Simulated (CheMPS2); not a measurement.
# DMRG/STO-3G run of SiH2O2 (SMILES O[Si]O)

Aim: the energy change on altering one bond length of SiH2O2 at DMRG/STO-3G, from 2 runs. 

The calculation is run with CheMPS2 1.8.12.

5 further runs of the same task are left out: 1 that didn't finish, 4 set aside as unsound or not needed.

## Step 1: The structure to begin with

SiH2O2: 5 atoms, total charge 0, spin state singlet. As SMILES, `O[Si]O`. The coordinates come from a PBE0-D4/def2-TZVP relaxation. This is one conformer, not always the lowest.

Bond lengths: O1–Si2 1.642 Å, Si2–O3 1.663 Å, O1–H4 0.964 Å, O3–H5 0.960 Å. Angles: O1–Si2–O3 99.4°, Si2–O1–H4 117.5°, Si2–O3–H5 116.1°.

## Step 2: A single-point energy at DMRG/STO-3G

Contents of integrals.py:

```python
from pyscf import ao2mo, cc, dft, gto, mcscf, mp, scf
from pyscf.tools import fcidump

geom = """
O     -2.72725274    -0.19955508    -0.51967468
Si    -0.40062194    -1.49534028     1.07279752
O      1.95775627     0.35432365     0.12963521
H     -2.32795361     1.22624328    -1.58000001
H      3.59255834    -0.02475541     0.81900730
"""
mol = gto.M(
    atom=geom,
    basis="sto-3g",
    unit="bohr",
    verbose=3,
)
print("basis functions: %d" % (mol.nao))
mf = scf.RHF(mol)
mf.conv_tol = 1e-10
mf.max_cycle = 200
mf.kernel()
if not mf.converged:
    mf = mf.newton().run(mf.mo_coeff, mf.mo_occ)
print("E(SCF): %.10f" % (mf.e_tot))
ref = mf
pt = mp.MP2(ref, frozen=7).run()
mycc = cc.CCSD(ref, frozen=7)
mycc.max_cycle = 150
mycc.kernel()
print(f"E(MP2): {pt.e_tot:.10f}")
if mycc.converged:
    print("CCSD total energy: %.10f" % (mycc.e_tot))
    print("E(CCSD(T)): %.10f" % (mycc.e_tot + mycc.ccsd_t()))
    print(f"T1: {mycc.get_t1_diagnostic():.4f}")
ks = dft.RKS(mol, xc="wb97x").set(conv_tol=1e-9, verbose=3).run()
if ks.converged:
    print(f"E(wB97X): {ks.e_tot:.8f}")
ks = dft.RKS(mol, xc="tpss").set(conv_tol=1e-9, verbose=3).run()
if ks.converged:
    print(f"E(TPSS): {ks.e_tot:.8f}")
ks = dft.RKS(mol, xc="bhandhlyp").set(conv_tol=1e-9, verbose=3).run()
if ks.converged:
    print("E(BHLYP): %.8f" % (ks.e_tot))
occ_no, mo = mcscf.addons.make_natural_orbitals(mp.MP2(mf, frozen=7).run())
mf.mo_coeff = mo
cas = mcscf.CASCI(mf, 14, 18)
h1, ecore = cas.get_h1eff()
fcidump.from_integrals("FCIDUMP", h1, cas.get_h2eff(), 14, 18, nuc=ecore, ms=0)
```

Contents of dmrg.input:

```
FCIDUMP = FCIDUMP
GROUP = 0
MULTIPLICITY = 1
NELECTRONS = 18
IRREP = 0
EXCITATION = 0
SWEEP_STATES = 50, 100, 200, 200
SWEEP_ENERGY_CONV = 1e-04, 1e-04, 1e-04, 1e-06
SWEEP_MAX_SWEEPS = 3, 2, 2, 6
SWEEP_NOISE_PREFAC = 0.05, 0.05, 0.005, 0.0
SWEEP_DVDSON_RTOL = 3e-05, 3e-05, 3e-05, 3e-06
NOCC = 0
NACT = 14
NVIR = 0
MOLCAS_FIEDLER = TRUE
PRINT_CORR = TRUE
TMP_FOLDER = .
```

Command:

```sh
$ python integrals.py && chemps2 --file=dmrg.input
```

Standard output:

```text
$ python integrals.py
basis functions: 21
converged SCF energy = -434.44959780946
E(SCF): -434.4495978095
E(RMP2) = -434.558021227949  E_corr = -0.108423418489405
E(SCS-RMP2) = -434.562830412877  E_corr = -0.11323260341699
E(CCSD) = -434.5811695243691  E_corr = -0.1315717149092515
E(MP2): -434.5580212279
CCSD total energy: -434.5811695244
CCSD(T) correction = -0.0066365337925088
E(CCSD(T)): -434.5878060582
T1: 0.0217
converged SCF energy = -435.633747454421
E(wB97X): -435.63374745
converged SCF energy = -435.712620305325
E(TPSS): -435.71262031
converged SCF energy = -435.614809519077
E(BHLYP): -435.61480952
E(RMP2) = -434.558021227949  E_corr = -0.108423418489405
E(SCS-RMP2) = -434.562830412877  E_corr = -0.11323260341699

$ chemps2 --file=dmrg.input

Running chemps2 version 1.8.12 () with the following options:

   FCIDUMP            = FCIDUMP
   GROUP              = c1
   MULTIPLICITY       = 1
   NELECTRONS         = 18
   IRREP              = A
   EXCITATION         = 0
   SWEEP_STATES       = [ 50 ; 100 ; 200 ; 200 ]
   SWEEP_ENERGY_CONV  = [ 0.0001 ; 0.0001 ; 0.0001 ; 1e-06 ]
   SWEEP_MAX_SWEEPS   = [ 3 ; 2 ; 2 ; 6 ]
   SWEEP_NOISE_PREFAC = [ 0.05 ; 0.05 ; 0.005 ; 0 ]
   SWEEP_DVDSON_RTOL  = [ 3e-05 ; 3e-05 ; 3e-05 ; 3e-06 ]
   NOCC               = [ 0 ]
   NACT               = [ 14 ]
   NVIR               = [ 0 ]
   MOLCAS_2RDM        =
   MOLCAS_3RDM        =
   MOLCAS_F4RDM       =
   MOLCAS_FOCK        =
   MOLCAS_FIEDLER     = TRUE
   MOLCAS_MPS         = FALSE
   MOLCAS_STATE_AVG   = FALSE
   PRINT_CORR         = TRUE
   TMP_FOLDER         = .

CheMPS2::Hamiltonian : Reading FCIDUMP file FCIDUMP
CheMPS2::Hamiltonian : Finished reading FCIDUMP file FCIDUMP
   EdmistonRuedenberg::FiedlerGlobal : Cost function at start = 196.047096617419
   EdmistonRuedenberg::FiedlerGlobal : Cost function at end   = 127.966000851277
   EdmistonRuedenberg::FiedlerGlobal : Reordering = [ 9, 3, 5, 10, 11, 8, 2, 1, 0, 7, 4, 6, 13, 12 ].

   CheMPS2: a spin-adapted implementation of DMRG for ab initio quantum chemistry

   Stats: nIt(DAVIDSON) = 14
Energy at sites (12, 13) is -427.629021461876
   Stats: nIt(DAVIDSON) = 26
Energy at sites (11, 12) is -429.652642012562
   Stats: nIt(DAVIDSON) = 25
Energy at sites (10, 11) is -430.426545397464
   Stats: nIt(DAVIDSON) = 61
Energy at sites (9, 10) is -431.024889092434
   Stats: nIt(DAVIDSON) = 31
Energy at sites (8, 9) is -431.899492964148
   Stats: nIt(DAVIDSON) = 20
Energy at sites (7, 8) is -432.731906387389
   Stats: nIt(DAVIDSON) = 13
Energy at sites (6, 7) is -433.092122999696
   Stats: nIt(DAVIDSON) = 17
Energy at sites (5, 6) is -433.472732597674
   Stats: nIt(DAVIDSON) = 31
Energy at sites (4, 5) is -433.974442030181
   Stats: nIt(DAVIDSON) = 19
Energy at sites (3, 4) is -434.565554476594
   Stats: nIt(DAVIDSON) = 4
Energy at sites (2, 3) is -434.565549987038
   Stats: nIt(DAVIDSON) = 1
Energy at sites (1, 2) is -434.565549987038
******************************************************************
***  Information on left sweep 0 of instruction 0:
***     Elapsed wall time        = 6.901854 seconds
***     Minimum energy           = -434.565554476594
***     Maximum discarded weight = 0
******************************************************************
   Stats: nIt(DAVIDSON) = 1
Energy at sites (0, 1) is -434.565549987038
   Stats: nIt(DAVIDSON) = 1
Energy at sites (1, 2) is -434.565549987038
   Stats: nIt(DAVIDSON) = 1
Energy at sites (2, 3) is -434.565549987038
   Stats: nIt(DAVIDSON) = 5
Energy at sites (3, 4) is -434.565554476693
   Stats: nIt(DAVIDSON) = 10
Energy at sites (4, 5) is -434.570362222127
   Stats: nIt(DAVIDSON) = 10
Energy at sites (5, 6) is -434.57376078173
   Stats: nIt(DAVIDSON) = 8
Energy at sites (6, 7) is -434.574270161605
   Stats: nIt(DAVIDSON) = 10
Energy at sites (7, 8) is -434.577756937884
   Stats: nIt(DAVIDSON) = 10
Energy at sites (8, 9) is -434.583521485385
   Stats: nIt(DAVIDSON) = 10
Energy at sites (9, 10) is -434.585915898378
   Stats: nIt(DAVIDSON) = 4
Energy at sites (10, 11) is -434.58587476087
   Stats: nIt(DAVIDSON) = 1
Energy at sites (11, 12) is -434.58587476087
******************************************************************
***  Information on right sweep 0 of instruction 0:
***     Elapsed wall time        = 1.51125 seconds
***     Minimum energy           = -434.585915898378
***     Maximum discarded weight = 2.88542684310616e-05
***     Energy difference with respect to previous leftright sweep = 434.58587476087
******************************************************************
[... 12 site updates ...]
******************************************************************
***  Information on left sweep 1 of instruction 0:
***     Elapsed wall time        = 0.931483 seconds
***     Minimum energy           = -434.587287592595
***     Maximum discarded weight = 5.96236733207902e-05
******************************************************************
[... 12 site updates ...]
******************************************************************
***  Information on right sweep 1 of instruction 0:
***     Elapsed wall time        = 0.826726 seconds
***     Minimum energy           = -434.587324576895
***     Maximum discarded weight = 6.20859606705628e-05
***     Energy difference with respect to previous leftright sweep = 0.00139672792539614
******************************************************************
[... 12 site updates ...]
******************************************************************
***  Information on left sweep 2 of instruction 0:
***     Elapsed wall time        = 0.762041 seconds
***     Minimum energy           = -434.587450048673
***     Maximum discarded weight = 6.25865621459552e-05
******************************************************************
[... 12 site updates ...]
******************************************************************
***  Information on right sweep 2 of instruction 0:
***     Elapsed wall time        = 0.754505 seconds
***     Minimum energy           = -434.58745140309
***     Maximum discarded weight = 6.26930643841127e-05
***     Energy difference with respect to previous leftright sweep = 1.55691255372403e-05
******************************************************************
***  Information on completed instruction 0:
***     The reduced virtual dimension DSU(2)               = 50
***     The total number of reduced MPS variables          = 8523
***     Minimum energy encountered during all instructions = -434.58745140309
***     Minimum energy encountered during the last sweep   = -434.58745140309
***     Maximum discarded weight during the last sweep     = 6.26930643841127e-05
******************************************************************
[... 12 site updates ...]
******************************************************************
***  Information on left sweep 0 of instruction 1:
***     Elapsed wall time        = 1.270572 seconds
***     Minimum energy           = -434.587963880318
***     Maximum discarded weight = 3.98385922018958e-06
******************************************************************
[... 12 site updates ...]
******************************************************************
***  Information on right sweep 0 of instruction 1:
***     Elapsed wall time        = 1.623803 seconds
***     Minimum energy           = -434.588093274108
***     Maximum discarded weight = 1.30288187131891e-05
***     Energy difference with respect to previous leftright sweep = 0.000799342996174346
******************************************************************
[... 12 site updates ...]
******************************************************************
***  Information on left sweep 1 of instruction 1:
***     Elapsed wall time        = 1.42836 seconds
***     Minimum energy           = -434.58815792257
***     Maximum discarded weight = 1.61517990663924e-05
******************************************************************
[... 12 site updates ...]
******************************************************************
***  Information on right sweep 1 of instruction 1:
***     Elapsed wall time        = 1.431931 seconds
***     Minimum energy           = -434.588161931368
***     Maximum discarded weight = 1.62653613223136e-05
***     Energy difference with respect to previous leftright sweep = 3.11119945308747e-05
******************************************************************
***  Information on completed instruction 1:
***     The reduced virtual dimension DSU(2)               = 100
***     The total number of reduced MPS variables          = 27379
***     Minimum energy encountered during all instructions = -434.588161931368
***     Minimum energy encountered during the last sweep   = -434.588161931368
***     Maximum discarded weight during the last sweep     = 1.62653613223136e-05
******************************************************************
[... 12 site updates ...]
******************************************************************
***  Information on left sweep 0 of instruction 2:
***     Elapsed wall time        = 3.199171 seconds
***     Minimum energy           = -434.588290373045
***     Maximum discarded weight = 8.96852830540435e-07
******************************************************************
[... 12 site updates ...]
******************************************************************
***  Information on right sweep 0 of instruction 2:
***     Elapsed wall time        = 4.155717 seconds
***     Minimum energy           = -434.58834379525
***     Maximum discarded weight = 1.7880759100463e-06
***     Energy difference with respect to previous leftright sweep = 0.00022521382203422
******************************************************************
[... 12 site updates ...]
******************************************************************
***  Information on left sweep 1 of instruction 2:
***     Elapsed wall time        = 3.766604 seconds
***     Minimum energy           = -434.588358538837
***     Maximum discarded weight = 2.02728873220213e-06
******************************************************************
[... 12 site updates ...]
******************************************************************
***  Information on right sweep 1 of instruction 2:
***     Elapsed wall time        = 3.665845 seconds
***     Minimum energy           = -434.588358547116
***     Maximum discarded weight = 2.02719238325766e-06
***     Energy difference with respect to previous leftright sweep = 9.6973448648896e-06
******************************************************************
***  Information on completed instruction 2:
***     The reduced virtual dimension DSU(2)               = 200
***     The total number of reduced MPS variables          = 78726
***     Minimum energy encountered during all instructions = -434.588358547116
***     Minimum energy encountered during the last sweep   = -434.588358547116
***     Maximum discarded weight during the last sweep     = 2.02719238325766e-06
******************************************************************
[... 12 site updates ...]
******************************************************************
***  Information on left sweep 0 of instruction 3:
***     Elapsed wall time        = 5.551484 seconds
***     Minimum energy           = -434.588360381513
***     Maximum discarded weight = 2.06105077607393e-06
******************************************************************
[... 12 site updates ...]
******************************************************************
***  Information on right sweep 0 of instruction 3:
***     Elapsed wall time        = 5.371104 seconds
***     Minimum energy           = -434.588360380649
***     Maximum discarded weight = 2.06034378934215e-06
***     Energy difference with respect to previous leftright sweep = 6.83261191625206e-07
******************************************************************
***  Information on completed instruction 3:
***     The reduced virtual dimension DSU(2)               = 200
***     The total number of reduced MPS variables          = 78599
***     Minimum energy encountered during all instructions = -434.588360381513
***     Minimum energy encountered during the last sweep   = -434.588360380649
***     Maximum discarded weight during the last sweep     = 2.06034378934215e-06
******************************************************************
********************************************
***  2-RDM and Correlations calculation  ***
********************************************
   N(N-1)                     = 306
   Double trace of DMRG 2-RDM = 306.000000000001
   Econst + 0.5 * trace(2DM-A * Ham) = -434.58835310734
   NOON of irrep A = [ 1.99771923833619 , 1.99750885438229 , 1.98500290978646 , 1.9782184800146 , 1.97810296941367 , 1.97601698487445 , 1.97314952636559 , 1.97011059592704 , 1.9557588687662 , 0.0640736479159145 , 0.0372155367908367 , 0.0317877071807806 , 0.0282424379650309 , 0.0270922422809929 ].
   Single-orbital entropies (Hamiltonian index order is used!) = [ 0.0159792740477308 , 0.0178637297175963 , 0.0863632479035992 , 0.151356446244236 , 0.114333572615815 , 0.123430974003361 , 0.130811914115516 , 0.147026205110697 , 0.188757036480478 , 0.278643998256209 , 0.15863157972052 , 0.150700655171576 , 0.109773724648627 , 0.102878490163698 ].
   Idistance(0) = 1.24591451682562
   Idistance(1) = 4.10829719549533
   Idistance(2) = 21.7563998823625
***************************************************
***  Timing information 2-RDM and Correlations  ***
***************************************************
***     Elapsed wall time        = 1.017279 seconds
***************************************************
--------------------------------------------------------
Spin correlation function = 4 * ( < S_i^z S_j^z > - < S_i^z > * < S_j^z > )
Hamiltonian index order is used!

   Columns 1 to 8

    0.001423   -0.000061   -0.000128   -0.000036   -0.000089   -0.000099   -0.000014   -0.000013
   -0.000061    0.001697   -0.000132   -0.000136   -0.000045   -0.000066   -0.000067   -0.000094
   -0.000128   -0.000132    0.010747   -0.000804   -0.000764   -0.000183   -0.000896   -0.000844
[... 10 lines of this table left out ...]
   -0.000048   -0.000136   -0.000011    0.000393   -0.001950    0.000203   -0.001522   -0.000577

   Columns 9 to 14

   -0.000113   -0.000111   -0.000450   -0.000097   -0.000164   -0.000048
   -0.000064   -0.000043   -0.000106   -0.000599   -0.000147   -0.000136
   -0.004632    0.000333   -0.001912   -0.000693   -0.000081   -0.000011
[... 10 lines of this table left out ...]
    0.000254   -0.001088   -0.001560   -0.000497   -0.000129    0.006669

--------------------------------------------------------
Spin-flip correlation function = < S_i^+ S_j^- > + < S_i^- S_j^+ >
Hamiltonian index order is used!

   Columns 1 to 8

    0.001423   -0.000061   -0.000128   -0.000036   -0.000089   -0.000099   -0.000014   -0.000013
   -0.000061    0.001697   -0.000132   -0.000136   -0.000045   -0.000066   -0.000067   -0.000094
   -0.000128   -0.000132    0.010747   -0.000804   -0.000764   -0.000183   -0.000896   -0.000844
[... 10 lines of this table left out ...]
   -0.000048   -0.000136   -0.000011    0.000393   -0.001950    0.000203   -0.001522   -0.000577

   Columns 9 to 14

   -0.000113   -0.000111   -0.000450   -0.000097   -0.000164   -0.000048
   -0.000064   -0.000043   -0.000106   -0.000599   -0.000147   -0.000136
   -0.004632    0.000333   -0.001912   -0.000693   -0.000081   -0.000011
[... 10 lines of this table left out ...]
    0.000254   -0.001088   -0.001560   -0.000497   -0.000129    0.006669

--------------------------------------------------------
Density correlation function = < n_i n_j > - < n_i > * < n_j >
Hamiltonian index order is used!

   Columns 1 to 8

    0.003387    0.000062    0.000146    0.000085    0.000120    0.000391    0.000146    0.000233
    0.000062    0.003619    0.000170    0.000310    0.000112    0.000185    0.000156    0.000215
    0.000146    0.000170    0.021869    0.001050    0.000884    0.000375    0.001133    0.000993
[... 10 lines of this table left out ...]
   -0.000172   -0.001958   -0.001977   -0.002163   -0.016081   -0.001498   -0.017751   -0.010889

   Columns 9 to 14

    0.000142   -0.000583   -0.000778   -0.001295   -0.001884   -0.000172
    0.000269   -0.000586   -0.001165   -0.001053   -0.000337   -0.001958
    0.004665   -0.015671   -0.007424   -0.005404   -0.000808   -0.001977
[... 10 lines of this table left out ...]
   -0.001946    0.002428    0.002932    0.000964    0.000226    0.047885

--------------------------------------------------------
Singlet diradical correlation function = < d_i,up d_j,down > + < d_i,down d_j,up > - < d_i,up > * < d_j,down > - < d_i,down > * < d_j,up >
Hamiltonian index order is used!

   Columns 1 to 8

   -0.000001    0.000062    0.000137    0.000059    0.000106    0.000237    0.000083    0.000123
    0.000062   -0.000001    0.000150    0.000228    0.000081    0.000125    0.000113    0.000157
    0.000137    0.000150   -0.000058    0.000968    0.000809    0.000319    0.001000    0.000907
[... 10 lines of this table left out ...]
    0.000070    0.000377    0.000422    0.000496    0.002253    0.000430    0.001758    0.001072

   Columns 9 to 14

    0.000131    0.000280    0.000514    0.000361    0.000397    0.000070
    0.000166    0.000261    0.000411    0.000675    0.000168    0.000377
    0.004616    0.000594    0.002348    0.001501    0.000282    0.000422
[... 10 lines of this table left out ...]
    0.000573    0.001685    0.002141    0.000714    0.000179   -0.000022

--------------------------------------------------------
Two-orbital mutual information = 0.5 * ( s1(i) + s1(j) - s2(i,j) ) * ( 1 - delta(i,j) )
Hamiltonian index order is used!

   Columns 1 to 8

    0           0.000204    0.000329    0.000065    0.000269    0.000474    0.000332    0.000390
    0.000204    0           0.000360    0.000342    0.000199    0.000169    0.000372    0.000422
    0.000329    0.000360    0           0.002109    0.001006    0.001189    0.002037    0.001403
[... 10 lines of this table left out ...]
    0.000129    0.002993    0.001731    0.001917    0.017495    0.001112    0.018482    0.008806

   Columns 9 to 14

    0.000335    0.000479    0.001099    0.001550    0.002985    0.000129
    0.000344    0.000459    0.001572    0.001584    0.000376    0.002993
    0.013802    0.014771    0.009870    0.006330    0.000449    0.001731
[... 10 lines of this table left out ...]
    0.001431    0.002383    0.004277    0.001427    0.000255    0

--------------------------------------------------------
```

It took 50 s on 1 thread of Intel Xeon Platinum 8488C (Sapphire Rapids), shared host; peak memory 0.2 GiB.

[end of part 1 of 2]
